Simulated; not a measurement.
C3H7 (SMILES [CH2-]CC), charge -1, singlet, at a GFN2-xTB geometry (a gas-phase anion, which may not be bound at this level). Base run: HF/STO-3G.

The input:
Input:
```yaml
crystal:
  periodic: [false, false, false]
  atoms:
    - {symbol: C, position_ang: [0.00186015, 0.10449024, 0.56640373]}
    - {symbol: C, position_ang: [-0.00172720, 1.41771511, -0.19203030]}
    - {symbol: C, position_ang: [0.00006446, -1.22825686, -0.25191409]}
    - {symbol: H, position_ang: [-0.88084995, 0.06118922, 1.22991746]}
    - {symbol: H, position_ang: [0.88915671, 0.06252487, 1.22385812]}
    - {symbol: H, position_ang: [0.00293214, -2.12288703, 0.38856881]}
    - {symbol: H, position_ang: [0.88547984, 1.38891864, -0.89834554]}
    - {symbol: H, position_ang: [-0.89370483, 1.38757606, -0.89225478]}
    - {symbol: H, position_ang: [-0.88482823, -1.27117245, -0.89022816]}
    - {symbol: H, position_ang: [0.88062988, -1.26984023, -0.89627193]}
basis:
  gaussian:
    orbitals: STO-3G
hamiltonian:
  xc: hf
total_charge: -1
```

The base run was repeated with changes; each row names its change, and settings that it needs were set with it.

```
change                                                           ΔE vs base (kcal/mol)  <S^2>
---------------------------------------------------------------  ---------------------  -----
base                                                                             0.000  0.000
charge = -1; multiplicity = 3                                                    216.0  2.021
reference = unrestricted                                                         0.000  0.000
charge = -1; multiplicity = 5                                                    554.5  6.022
charge = 0; multiplicity = 4                                                     206.5  3.765
charge = -2; multiplicity = 2                                                    517.3  0.763
charge = 1; multiplicity = 1                                                     61.94  0.000
charge = 0; multiplicity = 2                                                    -131.4  0.759
charge = 0; multiplicity = 2; reference = restricted open-shell                 -130.2  0.750
```

All states are at the same geometry, so the differences are vertical. Another spin state of an ion may lie lower. Anions depend strongly on diffuse functions, and one that lies above the neutral species isn't bound at this level. A row whose <S^2> is well above S(S+1) is a mixture of spin states.
